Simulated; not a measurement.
Z-matrix (Å, degrees):
```
C
C 1 1.518
H 1 1.092 2 110.5
H 1 1.093 2 112.1 3 119.7
H 1 1.093 2 111.2 3 -119.1
C 2 1.528 1 115.4 3 -179.5
H 2 1.093 1 109.4 3 58.0
H 2 1.097 1 109.4 3 -58.4
S 6 1.824 2 113.0 1 -66.1
C 6 1.518 2 113.6 1 62.5
H 6 1.095 2 107.5 1 -177.5
H 9 1.343 6 97.2 2 75.5
H 10 1.095 6 110.3 2 53.9
H 10 1.090 6 110.9 2 174.3
H 10 1.092 6 111.4 2 -65.8
```

Total charge 0; spin multiplicity 1.

(1) List the ωB97M-V/def2-TZVPP orbital energies in eV. (An estimate is asked.)

Answers

(1) Computed: Occupied: -2426.51, -282.42, -281.45, -281.31, -281.13, -220.47, -163.60, -163.51, -163.37, -25.90, -23.50, -22.33, -20.79, -18.25, -15.93, -15.39, -14.52, -13.93, -13.37, -13.27, -12.19, -11.80, -11.68, -11.03, -8.98. Lowest empty: 2.32, 2.97, 3.11, 3.65, 3.87, 4.38, 4.49, 4.80.

Wall-clock time of a run on this molecule (15 atoms): wB97M-V/def2-TZVPP single point, 14 s. It ran on one NVIDIA H100 GPU, with 2 threads of AMD EPYC 7R13. The host and GPU were shared, and the program was a development build.
